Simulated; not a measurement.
# H6NPSi: short molecular-dynamics run from a Python script

The task is a short molecular-dynamics run, for H6NPSi.

Computed with the Python package of the program. Level of theory: PBE/def2-SVP.

### 1 Starting point

Bond lengths: Si1–N2 1.630 Å, N2–P3 1.691 Å, Si1–H4 1.430 Å, Si1–H5 1.510 Å, Si1–H6 1.531 Å, N2–H7 1.044 Å, P3–H8 1.353 Å, P3–H9 1.442 Å. Angles: Si1–N2–P3 114.5°, Si1–N2–H7 110.3°, P3–N2–H7 112.1°, N2–Si1–H4 111.5°, N2–Si1–H5 110.1°, N2–Si1–H6 109.8°, H4–Si1–H5 108.8°, H4–Si1–H6 110.2°, H5–Si1–H6 106.4°, N2–P3–H8 101.3°, N2–P3–H9 102.4°, H8–P3–H9 99.5°.

The script holds or builds the structure itself.

### 2 The code

h6npsi.py

```python
# -*- coding: utf-8 -*-
"""A short Born-Oppenheimer trajectory of H6NPSi."""

import logging
import sys

import dft as az
from ase import Atoms
import numpy as np

logging.basicConfig(stream=sys.stdout, format="%(name)s: %(message)s")
log = logging.getLogger("run")
log.setLevel(logging.INFO)

atoms = Atoms(["Si", "N", "P", "H", "H", "H", "H", "H", "H"], positions=[
    [-0.3764, 0.5145, -0.8146],
    [0.9356, -0.2183, -0.1822],
    [0.628, -1.1283, 1.2098],
    [-1.4014, -0.4304, -1.1346],
    [0.0034, 1.2634, -2.0697],
    [-0.9105, 1.5607, 0.1673],
    [1.7019, 0.4752, -0.0367],
    [-0.4101, -1.8942, 0.8011],
    [-0.082, -0.189, 2.0425],
])
h6npsi = az.Crystal.molecule_from_ase(atoms)

calc = (
    h6npsi.calculation()
    .basis(gaussian="def2-SVP")
    .functional("pbe")
)
symbols = [site.symbol for site in h6npsi.cartesian_sites]
start = np.array([site.position_ang for site in h6npsi.cartesian_sites], dtype=float)
r = calc.relax(force_tolerance=0.02).run(threads=1).report
end = np.array(r["positions_ang"])
minimum = az.Crystal.molecule()
for symbol, place in zip(symbols, end):
    minimum = minimum.atom(symbol, place.tolist())

# dynamics from the relaxed geometry
calc = (
    minimum.calculation()
    .basis(gaussian="def2-SVP")
    .functional("pbe")
    .md("nvt_langevin", timestep=0.25, steps=20, temperature=500, initial_velocities="maxwell_boltzmann", seed=93, friction=0.01)
)
frames = []
out = calc.session().plan().execute(on_event=lambda e: frames.append(e["data"]) if e["event"] == "md_step" else None)
log.info("t (fs)   E_pot (eV)      E_kin (eV)   T (K)   d(0-1) (A)")
for f in frames[::2]:
    xyz = np.array(f["positions_ang"])
    log.info(f"{f['time_fs']:6.2f} {f['lagrangian_ev']:14.5f} {f['e_kin_ev']:10.5f} {f['temperature_k']:8.1f} {np.linalg.norm(xyz[0] - xyz[1]):9.4f}")
print("mean temperature", round(float(np.mean([f["temperature_k"] for f in frames])), 1), "K")
symbols = [site.symbol for site in h6npsi.cartesian_sites]
with open("last_frame.xyz", "w") as handle:
    handle.write(f"{len(symbols)}\nt = {frames[-1]['time_fs']} fs\n")
    handle.writelines("{:2s} {:10.5f} {:10.5f} {:10.5f}\n".format(s, *xyz) for s, xyz in zip(symbols, frames[-1]["positions_ang"]))
```

### 3 The input behind the calls

The engine receives this input (first run):

```yaml
crystal:
  periodic: [false, false, false]
  atoms:
    - { symbol: Si, position_ang: [-0.3764, 0.5145, -0.8146] }
    - { symbol: "N", position_ang: [0.9356, -0.2183, -0.1822] }
    - { symbol: P, position_ang: [0.628, -1.1283, 1.2098] }
    - { symbol: H, position_ang: [-1.4014, -0.4304, -1.1346] }
    - { symbol: H, position_ang: [0.0034, 1.2634, -2.0697] }
    - { symbol: H, position_ang: [-0.9105, 1.5607, 0.1673] }
    - { symbol: H, position_ang: [1.7019, 0.4752, -0.0367] }
    - { symbol: H, position_ang: [-0.4101, -1.8942, 0.8011] }
    - { symbol: H, position_ang: [-0.082, -0.189, 2.0425] }
basis:
  gaussian:
    orbitals: def2-SVP
hamiltonian:
  xc: pbe
relax:
  f_tol: 0.02
```

### 4 Running it

Command:

```bash
python h6npsi.py
```

What it wrote:

```text
run: t (fs)   E_pot (eV)      E_kin (eV)   T (K)   d(0-1) (A)
run:   0.00   -18737.10974    0.51704    444.4    1.7535
run:   0.50   -18737.10142    0.52280    449.4    1.7549
run:   1.00   -18737.07876    0.47743    410.4    1.7560
run:   1.50   -18737.04556    0.42993    369.6    1.7568
run:   2.00   -18737.00515    0.41263    354.7    1.7579
run:   2.50   -18736.96217    0.36028    309.7    1.7591
run:   3.00   -18736.92460    0.30932    265.9    1.7604
run:   3.50   -18736.89594    0.27651    237.7    1.7620
run:   4.00   -18736.87877    0.28561    245.5    1.7638
run:   4.50   -18736.87215    0.26368    226.7    1.7662
run:   5.00   -18736.87812    0.28611    245.9    1.7686
mean temperature 324.5 K
```

It took 78 s on 1 thread of Arm Neoverse V1, shared host; peak memory 0.17 GiB.

It wrote last_frame.xyz:

```xyz
9
t = 5.0 fs
Si   -0.48899    0.68241   -0.86919
N     0.87188   -0.06076   -0.01846
P     0.81785   -1.10362    1.38176
H    -1.45096   -0.36853   -1.36601
H     0.07451    1.50190   -1.92990
H    -1.23919    1.64354    0.18020
H     1.83670   -0.11258   -0.37286
H    -0.15155   -2.06673    0.99086
H    -0.21664   -0.30075    2.17485
```

### 5 Inputs of later runs

The engine's inputs for the other runs:

Run 2, against run 1:

```diff
@@ -4,9 +4,9 @@
-    - { symbol: Si, position_ang: [-0.3764, 0.5145, -0.8146] }
-    - { symbol: "N", position_ang: [0.9356, -0.2183, -0.1822] }
-    - { symbol: P, position_ang: [0.628, -1.1283, 1.2098] }
-    - { symbol: H, position_ang: [-1.4014, -0.4304, -1.1346] }
-    - { symbol: H, position_ang: [0.0034, 1.2634, -2.0697] }
-    - { symbol: H, position_ang: [-0.9105, 1.5607, 0.1673] }
-    - { symbol: H, position_ang: [1.7019, 0.4752, -0.0367] }
-    - { symbol: H, position_ang: [-0.4101, -1.8942, 0.8011] }
-    - { symbol: H, position_ang: [-0.082, -0.189, 2.0425] }
+    - { symbol: Si, position_ang: [-0.4608096315645008, 0.6778950319526375, -0.8680039981923446] }
+    - { symbol: "N", position_ang: [0.8701338263622864, -0.08594522489912382, -0.01954986908152275] }
+    - { symbol: P, position_ang: [0.7946755696472637, -1.1012103999427996, 1.3855506386697354] }
+    - { symbol: H, position_ang: [-1.4483523454200364, -0.34730763277513377, -1.3666175670962986] }
+    - { symbol: H, position_ang: [0.115726955782579, 1.4365806758035382, -2.033326155636646] }
+    - { symbol: H, position_ang: [-1.2175017002926019, 1.6280375131570275, 0.027054081695478384] }
+    - { symbol: H, position_ang: [1.823518102467512, 0.0727858074658758, -0.35155420446589064] }
+    - { symbol: H, position_ang: [-0.2765905594561941, -1.9976329081348112, 0.9957393150929135] }
+    - { symbol: H, position_ang: [-0.1123002175263082, -0.32960286262721067, 2.2136077590145753] }
@@ -18,2 +18,8 @@
-relax:
-  f_tol: 0.02
+md:
+  timestep: 0.25
+  n_steps: 20
+  ensemble: nvt_langevin
+  temperature: 500.0
+  friction: 0.01
+  initial_velocities: maxwell_boltzmann
+  seed: 93
```

### 6 The engine's runs

From the records of these 2 runs:

```
run  kind of run  energy from run 1 (eV)  SCF cycles in all  CPU time (s)
  1   relaxation                  0.0000                113            30
  2     dynamics                  0.2316                194            48
```

### 7 The relaxation of run 1, step by step

Relaxation path:

```csv
step,E - E(step 1) (eV),largest force component (eV/Å)
1,0.0000,3.5131
2,-0.5637,1.9348
3,-0.7244,0.7875
4,-0.6994,2.1083
5,-0.7503,0.1291
6,-0.7634,0.1480
7,-0.7656,0.0677
8,-0.7666,0.0084
9,-0.7668,0.0270
10,-0.7669,0.0370
11,-0.7668,0.1141
12,-0.7670,0.0091
```

Step 1 is the start. Steps 4, 11 were tried and not accepted.

Before: Bond lengths: Si1–N2 1.630 Å, N2–P3 1.691 Å, Si1–H4 1.430 Å, Si1–H5 1.510 Å, Si1–H6 1.531 Å, N2–H7 1.044 Å, P3–H8 1.353 Å, P3–H9 1.442 Å. Angles: Si1–N2–P3 114.5°, Si1–N2–H7 110.3°, P3–N2–H7 112.1°, N2–Si1–H4 111.5°, N2–Si1–H5 110.1°, N2–Si1–H6 109.8°, H4–Si1–H5 108.8°, H4–Si1–H6 110.2°, H5–Si1–H6 106.4°, N2–P3–H8 101.3°, N2–P3–H9 102.4°, H8–P3–H9 99.5°.

After: Bond lengths: Si1–N2 1.753 Å, N2–P3 1.735 Å, Si1–H4 1.508 Å, Si1–H5 1.505 Å, Si1–H6 1.509 Å, N2–H7 1.022 Å, P3–H8 1.450 Å, P3–H9 1.450 Å. Angles: Si1–N2–P3 127.9°, Si1–N2–H7 118.9°, P3–N2–H7 113.2°, N2–Si1–H4 111.2°, N2–Si1–H5 107.7°, N2–Si1–H6 111.6°, H4–Si1–H5 109.7°, H4–Si1–H6 107.2°, H5–Si1–H6 109.5°, N2–P3–H8 100.1°, N2–P3–H9 100.3°, H8–P3–H9 91.2°.

### 8 What the atoms did

Step by step:

```
time (fs)  T (K)  change of potential energy (meV/atom)  mean square move (Å²)
      0.0    444                                    0.0                 0.0000
      0.2    458                                    0.2                 0.0001
      0.5    449                                    0.9                 0.0002
      0.8    433                                    2.0                 0.0005
      1.0    410                                    3.4                 0.0009
      1.2    395                                    5.2                 0.0013
      1.5    370                                    7.1                 0.0018
      1.8    376                                    9.3                 0.0024
      2.0    355                                   11.6                 0.0031
      2.2    335                                   14.0                 0.0038
      2.5    310                                   16.4                 0.0045
      2.8    281                                   18.6                 0.0053
      3.0    266                                   20.6                 0.0061
      3.2    244                                   22.3                 0.0069
      3.5    238                                   23.8                 0.0077
      3.8    251                                   24.9                 0.0085
      4.0    246                                   25.7                 0.0094
      4.2    246                                   26.2                 0.0102
      4.5    227                                   26.4                 0.0110
      4.8    235                                   26.3                 0.0117
      5.0    246                                   25.7                 0.0125
```

Positions (Å) and forces (eV/Å) at 5.0 fs:

```xyz
9

Si   -0.489    0.682   -0.869   -0.299    0.149    1.914
N     0.872   -0.061   -0.018    0.343   -0.444    0.142
P     0.818   -1.104    1.382   -0.631    1.357    0.743
H    -1.451   -0.369   -1.366   -0.054    0.136   -0.056
H     0.075    1.502   -1.930    0.244    0.453   -0.793
H    -1.239    1.644    0.180    0.492   -0.867   -0.933
H     1.837   -0.113   -0.373   -0.407    0.403   -0.324
H    -0.152   -2.067    0.991   -0.518   -0.388   -0.139
H    -0.217   -0.301    2.175    0.831   -0.799   -0.554
```

### 9 Outcome

```
                             quantity           value
                        runs compared               2
     moves of the relaxation of run 1               9
               energy gained in run 1        0.767 eV
last largest force component of run 1     0.0091 eV/Å
                    length of the run  20 steps, 5 fs
        mean temperature, second half           254 K
                        farthest move          0.19 Å
```

What this shows: Run 1: The relaxation took 9 moves; the largest shift is 0.525 Å, of atom 7 (H). The temperature swings between 227 and 458 K, with a mean of 254 K in the second half; from a start near a minimum about half of the kinetic energy passes into potential energy. 5 fs show the first vibrations only, not equilibrium. Notes:
- The trajectory is only some femtoseconds long, and gives no averages; where the script doesn't relax first, it starts from a rough generated geometry.
- The printed temperature counts all 3N degrees of freedom under Langevin dynamics, so the first row lies under the target.
